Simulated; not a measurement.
## Two structures, one formula

Two relaxed structures of C$_{4}$H$_{5}$ (charge -1), singlet (PBE0-D4/def2-TZVPD; forces vanish, vibrations not checked).

A:

| atom | x (Å) | y (Å) | z (Å) |
| --- | --- | --- | --- |
| C1 | -0.4196 | 1.6993 | -1.6269 |
| C2 | 0.0771 | 0.9502 | -0.7166 |
| C3 | 0.5081 | 0.2309 | 0.3329 |
| C4 | -0.2028 | -0.9860 | 0.8508 |
| H5 | -0.1440 | 1.5294 | -2.6717 |
| H6 | 1.4080 | 0.5423 | 0.8648 |
| H7 | 0.4004 | -1.9093 | 0.7993 |
| H8 | -1.1080 | -1.1657 | 0.2627 |
| H9 | -0.5193 | -0.8911 | 1.9045 |

B:

C1  (-0.799, 2.028, -1.100)
C2  (-0.116, 1.133, -0.583)
C3  (0.659, 0.062, 0.038)
C4  (-0.205, -0.963, 0.775)
H5  (1.261, -0.476, -0.712)
H6  (1.391, 0.469, 0.754)
H7  (0.402, -1.757, 1.232)
H8  (-0.918, -1.422, 0.084)
H9  (-0.786, -0.472, 1.561)
(Å)

Basis: def2-TZVPPD; cores frozen in the correlated methods. B3LYP uses VWN-RPA correlation.

Problem. Which structure is lower at CCSD(T), and by how much? (An estimate is asked for; the value comes from the calculation.)

Solution. Computed: B, by 22.4 kJ/mol (electronic energy, against the other). By their contacts, A is C₄H₅ ([CH][C][CH][CH3]), total charge -1 and B is C₄H₅ ([C][C][CH2][CH3]), total charge -1.

Problem. Do the other methods give the same order? (Judge from chemistry; the calculation decides.)

Solution. Computed: Not all: PBE-D4, r2SCAN-D4 give the other order.

| method | E(B) − E(A) (kJ/mol) |
| --- | --- |
| PBE-D4 | 10.5 |
| r2SCAN-D4 | 3.7 |
| PBE0-D4 | -0.2 |
| B3LYP-D4 | -1.4 |
| wB97M-V | -16.1 |
| HF | -36.4 |
| MP2 | -24.4 |
| CCSD | -25.7 |
| CCSD(T) | -22.4 |

No T1 diagnostic of these runs exceeds 0.017.

Labels in which every atom is bracketed show which atoms are joined, not bond orders.

For scale, one of the runs: CCSD(T)/def2-TZVPPD, 233 basis functions, launched by `dft run in.yaml --threads 2 --pin off --events-out ev --progress --plain --max-ram 4352MiB`. Time: 120 s of wall clock on 2 CPU threads of an Intel Xeon 6975P-C; the host was shared. Peak host memory: 1.9 GiB.
